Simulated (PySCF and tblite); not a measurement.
C₅H₈, numbered as in [CH:1]#[C:2][CH2:3][CH2:4][CH3:5].

Search: ETKDG and KDG, MMFF94s, GFN2-xTB, 60 starts; geometries at GFN2-xTB. Free energies are PBE0-D3(BJ)/pcSseg-1 (IEF-PCM, chloroform) single points with GFN2-xTB rigid-rotor and vibrational terms (modes under about 100 cm⁻¹ blended into free rotors). Symmetry numbers and mirror images are counted. Conformers within 3 kcal/mol (GFN2-xTB free energy) were kept, 10 at most. GIAO shieldings: PBE0/pcSseg-1 (IEF-PCM, chloroform). Shifts are against TMS (¹H), TMS (¹³C) at the same level. Codes: tblite and PySCF.

Torsions listed: C2–C3–C4–C5. Of a mirror pair one member is shown.

```csv
conformer,shape,weight %,dipole D
1,-65°,65.3,0.99
2,180°,34.7,1.07
```

Question: How do the computed shifts compare with measured ones?

Answer: 
| nucleus | signal | leading conformer | average | measured | medium |
| --- | --- | --- | --- | --- | --- |
| ¹H | H3 | 2.40 | 2.34 | 2.1 | not stated per compound (mostly CDCl3 or CCl4) |
| ¹H | H4 | 1.55 | 1.59 | 1.5 | not stated per compound (mostly CDCl3 or CCl4) |
| ¹H | H5 | 1.16 | 1.12 | 0.97 | not stated per compound (mostly CDCl3 or CCl4) |
| ¹³C | C1 | 75.8 | 75.3 | 68.7 | not stated per compound (mostly CDCl3 or CCl4) |
| ¹³C | C2 | 92.0 | 92.0 | 84 | not stated per compound (mostly CDCl3 or CCl4) |
| ¹³C | C3 | 22.6 | 22.9 | 20.6 | not stated per compound (mostly CDCl3 or CCl4) |
| ¹³C | C4 | 26.5 | 27.4 | 22.2 | not stated per compound (mostly CDCl3 or CCl4) |
| ¹³C | C5 | 15.4 | 16.0 | 13.4 | not stated per compound (mostly CDCl3 or CCl4) |

Measured values: Pretsch, Buehlmann, Badertscher, Structure Determination of Organic Compounds, 4th ed. (2009). Mean difference for ¹H: 0.16 ppm, scatter 0.06 ppm. Mean difference for ¹³C: 4.94 ppm, scatter 2.22 ppm. The computed shifts are unscaled and lack vibrational corrections.

The calculation behind this (13 atoms in its input) needed 41 s of wall time on one thread of Arm Neoverse V2. The host was shared with other jobs.
